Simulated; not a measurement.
Reaction (isomerisation): `CC(C)(F)Cl` → `CC(F)CCl`

Isolated molecules relaxed with PBE0-D4/def2-TZVP; ΔE leaves out vibrations. CBS: MP2 limit from def2 TZ/QZ plus the TZ coupled-cluster correction, frozen cores. Functionals use def2-TZVPP. One conformer a species, not always the lowest.

`CC(C)(F)Cl`:

Z-matrix (Å, degrees):
```
C
C 1 1.506
H 1 1.090 2 110.0
H 1 1.090 2 110.4 3 -120.5
H 1 1.092 2 109.0 3 119.7
C 2 1.506 1 114.9 3 -178.9
F 2 1.372 1 108.5 3 -57.4
Cl 2 1.802 1 109.1 3 58.3
H 6 1.089 2 110.0 1 178.9
H 6 1.090 2 110.4 1 -60.6
H 6 1.092 2 109.0 1 59.3
```

`CC(F)CCl`:

```xyz
11

C    -0.445    0.992    0.714
C     0.501    0.268   -0.205
F     1.758    0.214    0.392
C     0.121   -1.171   -0.492
Cl   -1.359   -1.252   -1.473
H    -0.084    2.003    0.903
H    -0.526    0.464    1.667
H    -1.436    1.054    0.263
H     0.619    0.806   -1.151
H     0.914   -1.661   -1.053
H    -0.062   -1.717    0.434
```

(1) Is it downhill or uphill in electronic energy at CCSD(T)/CBS, and by how much? (An estimate is asked.)

(2) What do these levels give: PBE0, HF/def2-QZVPP, MP2/def2-QZVPP, SCS-MP2/def2-QZVPP, HF/CBS(def2), MP2/CBS(def2)? (Best estimate.)

Largest T1 diagnostic among the species: 0.010.

## Answers

(1) The calculation gave: Uphill: ΔE = +20.8 kJ/mol.

(2) Computed: PBE0 20.5, HF/def2-QZVPP 12.9, MP2/def2-QZVPP 23.3, SCS-MP2/def2-QZVPP 20.1, HF/CBS(def2) 12.9, MP2/CBS(def2) 23.3 kJ/mol.

In def2-TZVPP, CCSD(T) changes the Hartree–Fock value by +7.7 kJ/mol (the triples alone add +2.1 kJ/mol) and MP2 changes it by +10.3 kJ/mol.

Wall times of runs on species here (11 atoms): PBE0-D4/def2-TZVPP single point (2 runs), 2.9 s each; PBE0-D4/def2-TZVP relaxation (2 runs), 18 to 21 s each; MP2/def2-QZVPP single point (2 runs), 22 to 23 s each; PBE0-D4/def2-TZVP vibrational analysis, 2.4 min; CCSD(T)/def2-TZVPP single point (2 runs), 2.7 to 2.8 min each. They ran on 4 threads of Arm Neoverse V1 or Arm Neoverse V2. The hosts were shared with other jobs. The program was a development build.
